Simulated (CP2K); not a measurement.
# CHF2N (SMILES N=C(F)F): RPA@BHandHLYP/6-31G (density fitting, minimax 1, ngrids 4, quadrature points 8)

What is the vertical singlet–triplet gap of CHF2N at RPA@BHandHLYP/6-31G (density fitting, minimax 1, ngrids 4, quadrature points 8)? 

Program for the calculation: CP2K 2026.2.

## 1. The structure to begin with

The species is CHF2N (5 atoms), meant as a singlet with charge 0. SMILES: `N=C(F)F`. Geometry: relaxed at GFN2-xTB.

Bond lengths: N1–C2 1.225 Å, C2–F3 1.306 Å, C2–F4 1.338 Å, N1–H5 1.010 Å. Angles: N1–C2–F3 123.5°, N1–C2–F4 128.7°, F3–C2–F4 107.8°, C2–N1–H5 117.9°.

## 2. The energy at RPA@BHandHLYP/6-31G (density fitting, minimax 1, ngrids 4, quadrature points 8)

molecule.inp reads:

```
&global
    project molecule
    run_type ENERGY
    print_level MEDIUM
&end

&force_eval
    method QS
    &dft
        basis_set_file_name ./6_31g.basis
        potential_file_name POTENTIAL
        auto_basis RI_AUX MEDIUM
        sort_basis EXP
        charge 0
        multiplicity 1
        ! Quickstep
        &qs
            method GAPW
            eps_default 1.0E-10
        &end
        ! real-space grids
        &mgrid
            cutoff 250
            rel_cutoff 60
            ngrids 4
        &end
        &poisson
            periodic NONE
            poisson_solver WAVELET
        &end
        &scf
            scf_guess ATOMIC
            eps_scf 5.0E-07
            max_scf 100
            added_mos 10
            &diagonalization
                algorithm STANDARD
            &end
            &mixing
                method DIRECT_P_MIXING
                alpha 0.4
            &end
        &end
        ! exchange and correlation
        &xc
            &xc_functional
                &hyb_gga_xc_bhandhlyp
                &end
            &end
            ! exact exchange
            &hf
                fraction 0.5
                &screening
                    eps_schwarz 1.0E-09
                    screen_on_initial_p F
                &end
                &interaction_potential
                    potential_type COULOMB
                &end
                &memory
                    max_memory 1050
                &end
            &end
            &wf_correlation
                &ri_rpa
                    quadrature_points 8
                    minimax_quadrature T
                    &hf
                        fraction 1
                        &screening
                            eps_schwarz 1.0E-09
                            screen_on_initial_p F
                        &end
                        &interaction_potential
                            potential_type COULOMB
                        &end
                        &memory
                            max_memory 1050
                        &end
                    &end
                &end
                memory 900
                &integrals
                    eri_method OS
                &end
                &low_scaling
                &end
            &end
        &end
        ! extra output
        &print
            &moments
                periodic F
                reference COM
                max_moment 1
            &end
            &mo ON
                energies T
                occupation_numbers T
                ndigits 6
                &each
                    qs_scf 0
                &end
                add_last NUMERIC
            &end
            &hirshfeld OFF
            &end
        &end
    &end
    ! atoms, cell and kinds
    &subsys
        &cell
            abc [angstrom] 9.5 9.5 9.5
            periodic NONE
        &end
        &coord
            N      4.740425     5.588970     4.625830
            C      4.738565     4.365580     4.697120
            F      5.350635     3.698040     5.637960
            F      4.149365     3.481630     3.884150
            H      4.237345     6.018370     3.862040
        &end
        &kind N
            basis_set 6-31G
            potential ALL
        &end
        &kind C
            basis_set 6-31G
            potential ALL
        &end
        &kind F
            basis_set 6-31G
            potential ALL
        &end
        &kind H
            basis_set 6-31G
            potential ALL
        &end
    &end
&end
```

Launch:

```bash
OMP_NUM_THREADS=1 cp2k.psmp -i molecule.inp -o molecule.out
```

Log:

```text
CP2K| version string:                                       CP2K version 2026.2
[...]
 GLOBAL| Method name                                                        CP2K
[...]
 GLOBAL| Run type                                                         ENERGY
[...]
 DFT| Spin restricted Kohn-Sham (RKS) calculation                            RKS
 DFT| Multiplicity                                                             1
[...]
 DFT| Charge                                                                   0
[...]
 FUNCTIONAL| HYB_GGA_XC_BHANDHLYP:
[...]
 QS| Method:                                                                GAPW
[...]
 QS| Density cutoff [a.u.]:                                                125.0
[...]
 QS| Relative density cutoff [a.u.]:                                        30.0
[...]
                             - Atoms:                                          5
[...]
                             - Spherical basis functions:                     38
[...]
 Number of electrons:                                                         32
[...]
     1 P_Mix/Diag. 0.40E+00    1.7     0.64268984      -293.7858106496 -2.94E+02
[...]
    15 DIIS/Diag.  0.55E-06    0.5     0.00000027      -292.8922715852 -3.98E-12
  *** SCF run converged in    15 steps ***
[...]
  Overlap energy of the core charge distribution:               0.00000608284826
  Self energy of the core charge distribution:               -287.44957669070158
  Core Hamiltonian energy:                                    -23.40793532501563
  Hartree energy:                                              68.28899464781898
  Exchange-correlation energy:                                 -6.23734389278598
  Hartree-Fock Exchange energy:                               -16.12995226803444
[...]
                     Mulliken Population Analysis
 #  Atom  Element  Kind  Atomic population                           Net charge
       1     N        1          7.459205                             -0.459205
       2     C        2          5.290850                              0.709150
       3     F        3          9.276357                             -0.276357
       4     F        3          9.301279                             -0.301279
       5     H        4          0.672309                              0.327691
 # Total charge                             32.000000                 -0.000000
[...]
  Dipole moment [Debye]
    X= -0.1048947E+01 Y=  0.5638590E+00 Z= -0.1573702E+01  Total=      1.9735158
[...]
 ENERGY| Total FORCE_EVAL ( QS ) energy [hartree]           -292.152453919976438
[...]
```

Wall time 11 s (1 thread of Arm Neoverse V2, shared host); peak memory 0.46 GiB.

## 3. The triplet at the same level

molecule.inp reads:

```
&GLOBAL
  PROJECT molecule
  RUN_TYPE ENERGY
  PRINT_LEVEL MEDIUM
&END GLOBAL

&FORCE_EVAL
  METHOD Quickstep
  &DFT
    BASIS_SET_FILE_NAME ./6_31g.basis
    POTENTIAL_FILE_NAME POTENTIAL
    AUTO_BASIS RI_AUX MEDIUM
    SORT_BASIS EXP
    MULTIPLICITY 3
    SPIN_POLARIZED T
    &QS
      METHOD GAPW
      EPS_DEFAULT 1.0E-10
    &END QS
    &MGRID
      CUTOFF 250
      REL_CUTOFF 60
      NGRIDS 4
    &END MGRID
    &POISSON
      PERIODIC NONE
      POISSON_SOLVER WAVELET
    &END POISSON
    &SCF
      SCF_GUESS ATOMIC
      EPS_SCF 5.0E-07
      MAX_SCF 40
      &OT
        MINIMIZER CG
        PRECONDITIONER FULL_SINGLE_INVERSE
        LINESEARCH 3PNT
      &END OT
      &OUTER_SCF
        EPS_SCF 5.0E-07
        MAX_SCF 10
      &END OUTER_SCF
    &END SCF
    &XC
      &XC_FUNCTIONAL
        &HYB_GGA_XC_BHANDHLYP
        &END HYB_GGA_XC_BHANDHLYP
      &END XC_FUNCTIONAL
      &HF
        FRACTION 0.5
        &SCREENING
          EPS_SCHWARZ 1.0E-09
        &END SCREENING
        &MEMORY
          MAX_MEMORY 1050
        &END MEMORY
      &END HF
      &WF_CORRELATION
        &RI_RPA
          QUADRATURE_POINTS 8
          MINIMAX_QUADRATURE T
          &HF
            FRACTION 1
            &SCREENING
              EPS_SCHWARZ 1.0E-09
            &END SCREENING
            &MEMORY
              MAX_MEMORY 1050
            &END MEMORY
          &END HF
        &END RI_RPA
        MEMORY 900
        &INTEGRALS
          ERI_METHOD OS
        &END INTEGRALS
        &LOW_SCALING
        &END LOW_SCALING
      &END WF_CORRELATION
    &END XC
    &PRINT
      &MOMENTS
        PERIODIC F
        REFERENCE COM
        MAX_MOMENT 1
      &END MOMENTS
      &MO_CUBES
        NLUMO 5
        NHOMO -1
        WRITE_CUBE F
      &END MO_CUBES
      &HIRSHFELD OFF
      &END HIRSHFELD
    &END PRINT
  &END DFT
  &SUBSYS
    &CELL
      ABC 9.5 9.5 9.5
      PERIODIC NONE
    &END CELL
    &COORD
      N      4.740425     5.588970     4.625830
      C      4.738565     4.365580     4.697120
      F      5.350635     3.698040     5.637960
      F      4.149365     3.481630     3.884150
      H      4.237345     6.018370     3.862040
    &END COORD
    &KIND N
      BASIS_SET 6-31G
      POTENTIAL ALL
    &END KIND
    &KIND C
      BASIS_SET 6-31G
      POTENTIAL ALL
    &END KIND
    &KIND F
      BASIS_SET 6-31G
      POTENTIAL ALL
    &END KIND
    &KIND H
      BASIS_SET 6-31G
      POTENTIAL ALL
    &END KIND
  &END SUBSYS
&END FORCE_EVAL
```

Launch:

```bash
OMP_NUM_THREADS=1 cp2k.psmp molecule.inp > molecule.out
```

Log:

```text
CP2K| version string:                                       CP2K version 2026.2
[...]
 GLOBAL| Method name                                                        CP2K
[...]
 GLOBAL| Run type                                                         ENERGY
[...]
 DFT| Spin unrestricted (spin-polarized) Kohn-Sham calculation               UKS
 DFT| Multiplicity                                                             3
[...]
 DFT| Charge                                                                   0
[...]
 FUNCTIONAL| HYB_GGA_XC_BHANDHLYP:
[...]
 QS| Method:                                                                GAPW
[...]
 QS| Density cutoff [a.u.]:                                                125.0
[...]
 QS| Relative density cutoff [a.u.]:                                        30.0
[...]
                             - Atoms:                                          5
[...]
                             - Spherical basis functions:                     38
[...]
 Number of electrons:                                                         17
[...]
     1 OT CG       0.64E-01    2.0     0.42788386      -282.5387375237 -2.83E+02
[...]
    20 OT CG       0.99E-02    0.9     0.00000039      -292.6827156042 -1.03E-11
  *** SCF run converged in    20 steps ***
[...]
  Overlap energy of the core charge distribution:               0.00000608284826
  Self energy of the core charge distribution:               -287.44957669070158
  Core Hamiltonian energy:                                    -22.87035940764747
  Hartree energy:                                              67.96653104977717
  Exchange-correlation energy:                                 -6.26895173192387
  Hartree-Fock Exchange energy:                               -16.19850647914884
[...]
                     Mulliken Population Analysis
 #  Atom  Element  Kind  Atomic population (alpha,beta) Net charge  Spin moment
       1     N        1         4.188413     3.147510    -0.335923     1.040903
       2     C        2         3.148740     2.274942     0.576319     0.873798
       3     F        3         4.675409     4.597309    -0.272717     0.078100
       4     F        3         4.680738     4.621476    -0.302214     0.059263
       5     H        4         0.306700     0.358764     0.334536    -0.052063
 # Total charge and spin       17.000000    15.000000    -0.000000     2.000000
[...]
  Dipole moment [Debye]
    X= -0.1061050E+01 Y=  0.1592402E+01 Z= -0.1643619E+01  Total=      2.5225098
[...]
 HOMO - LUMO gap [eV] :    6.325038
[...]
 ENERGY| Total FORCE_EVAL ( QS ) energy [hartree]           -291.925347260686067
[...]
```

Wall time 9.7 min (1 thread of Arm Neoverse V2, shared host); peak memory 0.56 GiB.

## 4. What came out

Level: RPA@BHandHLYP/6-31G (density fitting, minimax 1, ngrids 4, quadrature points 8).

```
                                                                  quantity          value
                                                     singlet: total energy  -292.15245 Eh
          singlet: dipole moment (of the density that the program reports)         1.97 D
                       singlet: HOMO energy (BHandHLYP Kohn–Sham orbitals)      -10.77 eV
                       singlet: LUMO energy (BHandHLYP Kohn–Sham orbitals)        1.26 eV
                     singlet: HOMO–LUMO gap (BHandHLYP Kohn–Sham orbitals)       12.03 eV
                                           singlet: RPA correlation energy     -522.8 mEh
                                                     triplet: total energy  -291.92535 Eh
          triplet: dipole moment (of the density that the program reports)         2.52 D
triplet: HOMO energy (BHandHLYP Kohn–Sham orbitals) (highest over α and β)       -5.33 eV
 triplet: LUMO energy (BHandHLYP Kohn–Sham orbitals) (lowest over α and β)       -4.46 eV
                                           triplet: RPA correlation energy     -476.9 mEh
                                triplet: ⟨S²⟩ of the reference determinant          2.008
                          vertical energy of the triplet above the singlet       6.180 eV
```

In words: At this shape the triplet lies 6.18 eV (143 kcal/mol) above the singlet. Mulliken charges (triplet) run from -0.34 on N1 to +0.58 on C2; they depend strongly on the basis.
